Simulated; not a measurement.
Species: C6H12, net charge 0, singlet state. SMILES: C=C(C)CCC
Structure (B3LYP-D3(BJ)/def2-TZVP minimum search):
```
C
H 1 1.0929
H 1 1.0970 2 106.68
C 1 1.5063 2 109.30 3 117.88
C 4 1.3306 1 121.59 2 8.48
H 5 1.0832 4 121.67 1 179.76
H 5 1.0833 6 116.88 4 -179.89
C 4 1.5029 5 121.82 6 -0.21
H 8 1.0895 4 111.52 5 -3.19
H 8 1.0930 9 108.05 4 -122.68
H 8 1.0943 9 108.41 10 -115.22
C 1 1.5346 2 108.93 3 -116.88
H 12 1.0930 1 109.79 2 177.77
H 12 1.0938 13 106.43 1 -117.57
C 12 1.5256 13 109.37 14 -118.68
H 15 1.0915 12 111.41 13 57.98
H 15 1.0926 16 107.77 12 -122.09
H 15 1.0928 16 107.77 17 -115.82
```


Property: enthalpy of formation at 298 K (from the atomisation energy, B3LYP-D3(BJ)/def2-TZVP harmonic zero-point and thermal terms from the program, and the atoms' enthalpies of formation in the G2/97 table; no spin-orbit terms, and no core term in the frozen-core levels), in kcal/mol. Valence correlation only, unless marked. UHF or UKS for open shells. No spin-orbit coupling. No relativistic terms. The coupled-cluster limit lacks core correlation, which all-electron functionals hold. Basis-set limits of correlation are two-point, X^-3; Hartree-Fock from the larger set.

Measured: -14.2 kcal/mol (CRC Handbook, as tabulated in the package chemicals); it holds spin-orbit and relativistic effects, and any other conformers, which these rows lack, and core correlation, which the frozen-core levels lack. This is an older compilation, not checked against later work.

| level | program | enthalpy of formation at 298 K (kcal/mol) | error against measurement |
|---|---|---|---|
| HF/cc-pVQZ | unnamed code | 405.8 | 420.0 |
| PBE0-D3(BJ)/def2-TZVP | unnamed code + dftd3 | -23.9 | -9.7 |
| PBE0-D4/def2-TZVPD | unnamed code + dftd4 | -23.4 | -9.2 |
| HSE06/def2-TZVPD | unnamed code | -18.1 | -3.9 |
| B2PLYP-D3(BJ)/def2-TZVPD | unnamed code + dftd3 | 3.6 | 17.8 |
| RPA@PBE/cc-pVQZ | unnamed code | 77.1 | 91.3 |
| SCS-MP2/6-31G* | unnamed code | 126.8 | 141.0 |
| CCSD(T)/STO-3G | unnamed code | -98.0 | -83.8 |
| CCSD(T) with core electrons/cc-pwCVTZ | unnamed code | 17.7 | 31.9 |
| CCSD(T)/CBS(cc-pVTZ,cc-pVQZ) | unnamed code | -9.1 | 5.1 |

Nearest to the measured value here: HSE06/def2-TZVPD; farthest: HF/cc-pVQZ.
